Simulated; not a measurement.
System: trifluoro(methoxy)silane, CH$_{3}$F$_{3}$OSi (charge 0, singlet). 
Geometry from a B3LYP-D3(BJ)/def2-TZVP optimisation:
SMILES: CO[Si](F)(F)F
```xyz
9

Si     0.3974     0.0167    -0.0324
F      0.7139    -1.2546     0.8502
F      0.6104     1.2762     0.8971
F      1.4373     0.0810    -1.2091
O     -1.0735    -0.0319    -0.6578
C     -2.3172    -0.0949     0.0416
H     -3.1087    -0.1210    -0.7042
H     -2.3700    -0.9969     0.6537
H     -2.4480     0.7846     0.6743
```


Property: enthalpy of formation at 298 K (from the atomisation energy, B3LYP-D3(BJ)/def2-TZVP harmonic zero-point and thermal terms from the program, and the atoms' enthalpies of formation in the G2/97 table, which holds older values for B and Si; no spin-orbit terms, and no core term in the frozen-core levels), in kcal/mol. Cores are frozen in the correlated levels unless marked. Open shells are spin-unrestricted. No spin-orbit coupling. Non-relativistic. The coupled-cluster limit lacks core correlation, which all-electron functionals hold. CBS marks a two-point X^-3 extrapolation of the correlation energy; Hartree-Fock from the larger set. [CCSD(T)-MP2]/basis is that difference in the basis named.

```json
[
 {"level": "HF/6-31G", "program": "unnamed code", "enthalpy of formation at 298 K (kcal/mol)": "34.8"},
 {"level": "HF/6-31G*", "program": "unnamed code", "enthalpy of formation at 298 K (kcal/mol)": "-99.2"},
 {"level": "HF/aug-cc-pV(D+d)Z", "program": "unnamed code", "enthalpy of formation at 298 K (kcal/mol)": "-89.9"},
 {"level": "HF/aug-cc-pV(T+d)Z", "program": "unnamed code", "enthalpy of formation at 298 K (kcal/mol)": "-117.2"}
]
```

Q: Predict the RI-MP2/CBS(cc-pV(T+d)Z,cc-pV(Q+d)Z)+[CCSD(T)-MP2]/cc-pV(T+d)Z result.

A: -364.0 kcal/mol
